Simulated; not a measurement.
Name a neutral molecule of C and H with LUMO energy (B3LYP/def2-TZVPP) between 0.55 and 0.85 eV and HOMO energy (ωB97M-V/def2-TZVPP) between -10.70 and -10.40 eV (PBE0-D4/def2-TZVP geometry).

`CC(C)C(C)C(C)C` (0.68 eV, -10.56 eV); `CCC(CC)C(C)C` (0.79 eV, -10.63 eV); `CC[C@@H](C)[C@H](C)CC` (0.77 eV, -10.63 eV); `CCCC(C)C(C)C` (0.80 eV, -10.64 eV); `CCC(C)(CC)CC` (0.71 eV, -10.66 eV); `CCC(C)(C)C(C)C` (0.75 eV, -10.60 eV). Other molecules can fit too; these were computed, each in one conformer that needn't be the lowest.

B3LYP here is the variant with VWN-RPA as its local correlation; programs differ in this.

Wall times of runs on species here: PBE0-D4/def2-TZVP relaxation (6 runs), 7.5 to 21 s each. They ran on one NVIDIA H100 GPU, with 6 threads (processor not recorded). Some shared GPUs; development build.
